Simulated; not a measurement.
Subject: the cohesive energy of Fe (bcc, Im-3m) (energy to part it into free atoms). Reaction: Fe (bcc) → Fe (atom). The value is per atom of the solid.

Fe (bcc, Im-3m), 1 atom in the cell; spin state with PBE: net moment 2.2 μB a cell, k-point mesh 30×30×30 on the run's own vectors.
```
CELL_PARAMETERS angstrom
     -1.41598     1.41598     1.41598
      1.41598    -1.41598     1.41598
      1.41598     1.41598    -1.41598
ATOMIC_POSITIONS crystal
  Fe 0.00000 0.00000 0.00000
```

An isolated Fe atom (quintet) in a box of 11 × 11 × 12 Å.

All numbers come from an electronic-structure code, plane waves with PAW, the program's default PAW set, cutoff 420 eV, 500 eV for r2SCAN. The structures are at rest with PBE; other levels are single points on them. Neutral cells; Fermi-Dirac smearing of at most 0.10 eV in the solids, energies taken to zero width. The lattices are those relaxed with PBE, so at other levels the solids can be strained, which adds to the spread. A dispersion term (D3(BJ), or D4 for r2SCAN) was computed beside these levels and is taken off wherever the name lacks it. Static lattices, no vibrational contributions. Spin states are those reached from the starting moments, not proven ground states. The state moves with the level: Fe (bcc) has a net moment of 2.6 μB with r2SCAN and 2.2 μB with PBE.

Task: What is the computed value (r2SCAN)?

Result: 4.66 eV/atom, for Fe (bcc) → Fe (atom).

Task: How does the value move with the functional?

Result: 
```json
[
 {"Method": "PBE", "value (eV/atom)": "4.91", "less r2SCAN": "0.25"}
]
```

The levels span 0.25 eV/atom, from r2SCAN (4.66) to PBE (4.91).
